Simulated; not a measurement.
The input, for the program:

```yaml
crystal:
  periodic: [false, false, false]
  atoms:
    - {symbol: W, position_ang: [0.000000, -0.016260, 0.151778]}
    - {symbol: O, position_ang: [0.000000, 0.098866, -1.815880]}
    - {symbol: H, position_ang: [0.000000, 1.396412, 1.141010]}
basis:
  gaussian: {orbitals: def2-SVP}
magnetization: {spin_polarized: true, initial_magnetization: 7}
hamiltonian: {xc: hf}
scf: {lower_state_search: off}
output: {orbitals: {seedname: orbitals}}
```

```sh
$ dft run in.yaml --threads 1 --pin off --events-out ev --progress --plain --max-ram 2393MiB
```

The program prints:

```
these checks for a lower state are left out or cut short: stability, starts, cluster_reference, orbital_swaps, neighbouring_geometries, increment
498 factors; integrals over basis functions are off by at most 9.4e-4 eV
mean field evaluation 1: about -3847.1928 eV, gradient 2.2e1 eV
mean field evaluation 2: about -3847.4079 eV, gradient 2.2e1 eV
mean field evaluation 4: about -3850.9701 eV, gradient 3.4e0 eV
mean field evaluation 8: about -3851.2538 eV, gradient 6.8e-1 eV
mean field evaluation 16: about -3851.3359 eV, gradient 3.1e-1 eV
mean field -3851.33629111 eV, -141.5339981689 hartree, gradient 5.0e-6 eV, S^2 15.787103; 0 other end points of the search recorded, 0 dependent functions left out
reference -3851.33629111 eV, -141.5339981689 hartree; 15, 8 occupied and 36, 43 virtual orbitals, 498 factors
Total energy: -3851.33629111 eV, -141.5339981689 hartree
Checks for a lower state left out: stability, starts, cluster_reference, orbital_swaps, neighbouring_geometries, increment
```

Ran on 1 thread of Arm Neoverse V1, shared host: 0.4 s wall, 0.08 GiB peak host memory.
